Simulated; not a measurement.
Reactions of C₃H₅ClO, SMILES `CC=C(O)Cl`.

Gas-phase electronic energies from the program, PBE0-D4/def2-TZVP geometries. CCSD(T)/CBS adds triple-zeta CCSD(T) − MP2 to the extrapolated MP2 energy (def2 sets, frozen cores). This one scheme is used for every species, atoms too. Double bonds are as drawn, so ΔE can hold a change between cis and trans. Open shells (•) are unrestricted, without spin–orbit coupling. Spin–orbit coupling would lower the free atoms: a little for C, Cl, O. Each species was taken in one conformer, which may not be the lowest.

Q: Order these by ΔE at CCSD(T)/CBS, lowest first. (Estimate.)
A. `C/C=C(\O)Cl` → `[CH2]` (triplet) + `C=C(O)Cl`
B. `C/C=C(\O)Cl` + CH₃OH → `CO/C=C(\O)Cl` + CH₄
C. `C/C=C(\O)Cl` → `ClCC1CO1`
D. `C/C=C(\O)Cl` → `OC/C=C/Cl`
E. `C/C=C(\O)Cl` + NH₃ → `C/C=C(\N)O` + HCl
F. `C/C=C(\O)Cl` → 3 C• + Cl• + 5 H• + O•
G. `C/C=C(\O)Cl` + H₂ → `C=C(O)Cl` + CH₄
H. `C/C=C(\O)Cl` + H₂O → `CC=C(O)O` + HCl

A: G (-54.6 kJ/mol), E (-12.9 kJ/mol), H (-2.1 kJ/mol), D (+27.3 kJ/mol), B (+40.9 kJ/mol), C (+68.1 kJ/mol), A (+448.5 kJ/mol), F (+3946.1 kJ/mol).

Largest T1 diagnostic: 0.012, for `CO/C=C(\O)Cl`.

Wall-clock times of runs on species here (2 to 12 atoms): PBE0-D4/def2-TZVP vibrational analysis (10 runs), 0.15 s to 2 min each; PBE0-D4/def2-TZVP relaxation (14 runs), 0.15 to 53 s each. They ran on 2 to 4 threads of various AMD EPYC, Arm Neoverse and Intel Xeon processors (where recorded). Some hosts were shared, and the program was a development build.
